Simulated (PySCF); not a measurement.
# One shape, several levels: triplet PF3

Aim: a comparison of 6 runs (UB2PLYP/STO-6G, UB3LYP/STO-6G, UPBE0/STO-6G, UMP2/STO-6G, NEVPT2(4,4)/STO-6G, ROCCSD(T)/STO-6G) of triplet PF3. Input form: a Python script.

The calculation is run with PySCF 2.14.0.

22 further runs of the same task are left out: 12 that didn't finish, 10 set aside as unsound or not needed.

## Step 1: Starting point

The species is PF3 (4 atoms), meant as a triplet with charge 0. SMILES of the parent species: `FP(F)F`. The coordinates come from a PBE0-D4/def2-TZVP relaxation. That shape belongs to the parent species and isn't relaxed for this state.

Bond lengths: F1–P2 1.572 Å, P2–F3 1.572 Å, P2–F4 1.572 Å. Angles: F1–P2–F3 97.6°, F1–P2–F4 97.6°, F3–P2–F4 97.6°.

## Step 2: A single-point energy at UB2PLYP/STO-6G (run 1)

File start.xyz:

```xyz
4
F3P
F      0.834400    -0.663200     0.874500
P     -0.297500     0.314600     0.392300
F     -1.061900    -0.696500    -0.536900
F      0.525000     1.045200    -0.730000
```

File input.py:

```python
from pyscf import gto, dft, mp

mol = gto.M(
    atom='start.xyz',
    charge=0,
    verbose=3,
    spin=2,
    basis='sto-6g',
    max_memory=1860,
)

mf = dft.UKS(mol, xc='0.53*HF + 0.47*B88, 0.73*LYP')
mf.conv_tol = 1e-10
mf.grids.level = 5
mf.kernel()
if not mf.converged:
    mf = mf.newton().run(mf.mo_coeff, mf.mo_occ)

pt = mp.MP2(mf, frozen=8).run()
etot = mf.e_tot + 0.27 * pt.e_corr
print('PT2 part  %.8f' % (0.27 * pt.e_corr))
print('E(%s) = %.9f' % ('B2PLYP', etot))
```

The run is started by

```
$ OMP_NUM_THREADS=1 python input.py
```

Log:

```text
WARN: HOMO 0.132656439406875 >= LUMO -0.321061715340104

WARN: HOMO 0.0647112919705565 >= LUMO -0.0206949086640119

WARN: HOMO 0.0884746578706659 >= LUMO 0.00310570703394741

WARN: HOMO 0.0912928526393027 >= LUMO 0.0152319839121882

WARN: HOMO 0.0898979816953016 >= LUMO 0.0174029840946497

WARN: HOMO 0.0894361227331396 >= LUMO 0.0170899140403974

WARN: HOMO 0.0891437156326708 >= LUMO 0.0173314879179257

WARN: HOMO 0.0886775033031764 >= LUMO 0.017652039947976

WARN: HOMO 0.0885652166915525 >= LUMO 0.0175876107199611

WARN: HOMO 0.0884748727565182 >= LUMO 0.0176537856928866

WARN: HOMO 0.0881418796048394 >= LUMO 0.0177914906551324

WARN: HOMO 0.0873571072941819 >= LUMO 0.0179824336169215

WARN: HOMO 0.0882656359329963 >= LUMO 0.0178796261766638

WARN: HOMO 0.0865098757500662 >= LUMO 0.0181361879672164

WARN: HOMO 0.0874749255849351 >= LUMO 0.0180532625867669

WARN: HOMO 0.0879351962385132 >= LUMO 0.0180186393852875

WARN: HOMO 0.0878019758247445 >= LUMO 0.0180290424417862

WARN: HOMO 0.0879671307008675 >= LUMO 0.0180120080840243

WARN: HOMO 0.0878455112144299 >= LUMO 0.0180237142603878

WARN: HOMO 0.0878898621710486 >= LUMO 0.0180194995448698

WARN: HOMO 0.0878812918329007 >= LUMO 0.0180200584468479

WARN: HOMO 0.0878842541416001 >= LUMO 0.0180197649905347

WARN: HOMO 0.0878842796283817 >= LUMO 0.0180197738512374

converged SCF energy = -637.271327272025  <S^2> = 2.0077576  2S+1 = 3.0051673
E(UMP2) = -637.386458149117  E_corr = -0.115130877091576
E(SCS-UMP2) = -637.382972681241  E_corr = -0.111645409215217
PT2 part  -0.03108534
E(B2PLYP) = -637.302412609
```

It took 14 s on 1 thread of Arm Neoverse V1, shared host; peak memory 0.23 GiB.

## Step 3: The energy at UB3LYP/STO-6G (run 2)

File input.py:

```python
from pyscf import gto, dft

mol = gto.Mole()
mol.atom = '''
F    0.834400  -0.663200   0.874500
P   -0.297500   0.314600   0.392300
F   -1.061900  -0.696500  -0.536900
F    0.525000   1.045200  -0.730000
'''
mol.max_memory = 1860
mol.charge = 0
mol.verbose = 3
mol.basis = 'sto-6g'
mol.spin = 2
mol.build()

mf = dft.UKS(mol, xc='b3lyp')
mf.grids.level = 5
mf.conv_tol = 1e-10
mf.kernel()
if not mf.converged:
    mf = mf.newton().run(mf.mo_coeff, mf.mo_occ)

e_tot = mf.e_tot
print('E(%s) = %.9f' % ('B3LYP', e_tot))
```

The run is started by

```
$ OMP_NUM_THREADS=1 python input.py
```

Log:

```text
WARN: HOMO 0.0807589972540568 >= LUMO -0.31290920334552

WARN: HOMO 0.138634569879886 >= LUMO -0.0150157347616505

WARN: HOMO 0.15048303530868 >= LUMO -0.0452762544054404

WARN: HOMO 0.158508008054968 >= LUMO -0.0407446937306746

WARN: HOMO 0.156167508465094 >= LUMO -0.0389549622359532

WARN: HOMO 0.155922010618133 >= LUMO -0.038781907740147

WARN: HOMO 0.156101550151373 >= LUMO -0.0384263061396607

WARN: HOMO 0.156060144393974 >= LUMO -0.0384464746529243

WARN: HOMO 0.156044295833302 >= LUMO -0.0384466535323101

WARN: HOMO 0.156041846782586 >= LUMO -0.0384448972156735

WARN: HOMO 0.156025969299468 >= LUMO -0.0384410578320215

WARN: HOMO 0.15598250161671 >= LUMO -0.038430936570841

WARN: HOMO 0.155980356111053 >= LUMO -0.0384262956664077

WARN: HOMO 0.153878272734599 >= LUMO -0.0382088005508708

WARN: HOMO 0.155083089533591 >= LUMO -0.0383229884636177

WARN: HOMO 0.155312569576155 >= LUMO -0.0383430028711556

WARN: HOMO 0.155328765794785 >= LUMO -0.0383388791704228

WARN: HOMO 0.156311616921057 >= LUMO -0.0384231090712926

WARN: HOMO 0.155787051531212 >= LUMO -0.0383781086640789

WARN: HOMO 0.155920868427673 >= LUMO -0.0383893376927457

WARN: HOMO 0.155932950480907 >= LUMO -0.0383903829476673

WARN: HOMO 0.155934297485041 >= LUMO -0.0383905390136987

WARN: HOMO 0.155934285426476 >= LUMO -0.0383905244989715

converged SCF energy = -637.776307395062  <S^2> = 2.0029042  2S+1 = 3.0019355
E(B3LYP) = -637.776307395
```

It took 23 s on 1 thread of Arm Neoverse V1, shared host; peak memory 0.23 GiB.

Runs 3 to 4 aren't shown in full; the table further down has their settings and results.

## Step 4: The energy at NEVPT2(4,4)/STO-6G (run 5)

File calc.py:

```python
import numpy
from pyscf import gto, scf, mp, mcscf, mrpt

system = gto.M(
    atom='F 0.834400 -0.663200 0.874500; P -0.297500 0.314600 0.392300; F -1.061900 -0.696500 -0.536900; F 0.525000 1.045200 -0.730000',
    max_memory=1860,
    basis='sto-6g',
    verbose=3,
    spin=2,
)

mf = scf.ROHF(system)
mf.conv_tol = 1e-10
mf.kernel()
if not mf.converged:
    mf = mf.newton().run(mf.mo_coeff, mf.mo_occ)

pt = mp.MP2(scf.addons.convert_to_uhf(mf)).run()
noons, natorbs = mcscf.addons.make_natural_orbitals(pt)
print('natural occupations', numpy.round(noons[:40], 4))
cas = mcscf.CASSCF(mf, 4, 4)
cas.fix_spin_(ss=2.0)
cas.natorb = True
cas.kernel(natorbs)
e_pt2 = mrpt.NEVPT(cas).kernel()
etot = cas.e_tot + e_pt2
print('E = %.10f Eh' % etot)
```

The run is started by

```
$ OMP_NUM_THREADS=1 python calc.py
```

Log:

```text
converged SCF energy = -636.109142774843
E(UMP2) = -636.176910293217  E_corr = -0.0677675183742299
E(SCS-UMP2) = -636.176760015091  E_corr = -0.0676172402477404
natural occupations [2.     2.     2.     2.     2.     2.     1.9999 1.9999 1.9998 1.9996
 1.9995 1.9981 1.998  1.9968 1.9957 1.9956 1.995  1.9918 1.985  1.9824
 1.0124 1.0024 0.0248 0.0233]
CASSCF energy = -636.116155949398
CASCI E = -636.116155949398  E(CI) = -3.79767900614922  S^2 = 2.0000000
Sr    (-1)',   E = -0.00236005220515
Si    (+1)',   E = -0.01013873317899
Sijrs (0)  ,   E = -0.00465413347759
Sijr  (+1) ,   E = -0.01283515619935
Srsi  (-1) ,   E = -0.00270791926070
Srs   (-2) ,   E = -0.00134985083056
Sij   (+2) ,   E = -0.01296495542398
Sir   (0)' ,   E = -0.01809286237674
Nevpt2 Energy = -0.065103662953063
E = -636.1812596124 Eh
```

Wall time 2.1 s (1 thread of Arm Neoverse V1, shared host); peak memory 0.12 GiB.

## Step 5: The energy at ROCCSD(T)/STO-6G (run 6)

File job.py:

```python
from pyscf import gto, cc

mol = gto.M(
    atom='F 0.834400 -0.663200 0.874500; P -0.297500 0.314600 0.392300; F -1.061900 -0.696500 -0.536900; F 0.525000 1.045200 -0.730000',
    verbose=4,
    charge=0,
    spin=2,
    max_memory=1860,
    basis='sto-6g',
)

myscf = mol.ROHF()
myscf.conv_tol = 1e-10
myscf.kernel()
if not myscf.converged:
    myscf = myscf.newton().run(myscf.mo_coeff, myscf.mo_occ)

mycc = cc.CCSD(myscf, frozen=8)
mycc.kernel()
e_t = mycc.ccsd_t()
energy = mycc.e_tot + e_t
print('E(%s) = %.9f' % ('CCSD(T)', energy))
```

The run is started by

```
$ OMP_NUM_THREADS=1 python job.py
```

Log:

```text
PySCF version 2.14.0

[INPUT] num. atoms = 4
[INPUT] num. electrons = 42
[INPUT] charge = 0
[INPUT] spin (= nelec alpha-beta = 2S) = 2
[INPUT] symmetry False subgroup None
[INPUT] Mole.unit = angstrom
[INPUT] Symbol           X                Y                Z      unit          X                Y                Z       unit  Magmom
[INPUT]  1 F      0.834400000000  -0.663200000000   0.874500000000 AA    1.576787478337  -1.253266365812   1.652565495932 Bohr   0.0
[INPUT]  2 P     -0.297500000000   0.314600000000   0.392300000000 AA   -0.562193522058   0.594507838788   0.741339558667 Bohr   0.0
[INPUT]  3 F     -1.061900000000  -0.696500000000  -0.536900000000 AA   -2.006700171676  -1.316194245760  -1.014593956279 Bohr   0.0
[INPUT]  4 F      0.525000000000   1.045200000000  -0.730000000000 AA    0.992106215397   1.975141745395  -1.379500070932 Bohr   0.0

nuclear repulsion = 190.762092590798
number of shells = 14
number of NR pGTOs = 144
number of NR cGTOs = 24
basis = sto-6g
ecp = {}

[... 18 lines left out ...]
WARN: HOMO 0.211191639568567 >= LUMO 0.211210112116208
[... 38 lines left out ...]
converged SCF energy = -636.109142774843
[... 1 line left out ...]
WARN: RCCSD method does not support ROHF method. ROHF object is converted to UHF object and UCCSD method is called.
[... 12 lines left out ...]
Init t2, MP2 energy = -0.066122412972536
[... 31 lines left out ...]
UCCSD converged
[... 2 lines left out ...]
E(CCSD(T)) = -636.209966540
```

Run time: 1.7 s. Hardware: 1 thread of Arm Neoverse V1, shared host; peak memory 0.12 GiB.

## Step 6: The series

```tsv
run	level	frozen core orbitals	integration grid	energy (Eh)	dipole moment (D) of the reference	⟨S²⟩	wall time
1	UB2PLYP/STO-6G	8	5	-637.302413	1.30	2.008	14 s
2	UB3LYP/STO-6G	–	5	-637.776307	0.86	2.003	23 s
3	UPBE0/STO-6G	–	5	-637.428762	0.92	2.004	14 s
4	UMP2/STO-6G	8	–	-636.178913	1.83	2.013	1.2 s
5	NEVPT2(4,4)/STO-6G	–	–	-636.181260	1.71	–	2.1 s
6	ROCCSD(T)/STO-6G	8	–	-636.209967	1.71	2.000	1.7 s
```

## Step 7: Summary of results

| quantity | value |
| --- | --- |
| run 6: total energy | -636.20997 Eh |
| run 6: dipole moment (Hartree–Fock density) | 1.71 D |
| run 6: correlation energy (8 core orbitals frozen) | -100.8 mEh |
| run 6: (T) correction | -6.53 mEh |
| run 6: ⟨S²⟩ of the reference determinant | 2.000 |
| run 6: T1 diagnostic | 0.029 |

Over runs 1, 2, 3 the dipole moment (its size) runs from 0.86 D (UB3LYP/STO-6G) to 1.30 D (UB2PLYP/STO-6G). A double hybrid's value is that of its SCF part. Totals of different functionals can't be ranked against each other. In runs 1, 2, 3, 4, 5, 6 the basis is minimal, so the values are rough. All runs together took 56 s, the longest 23 s.
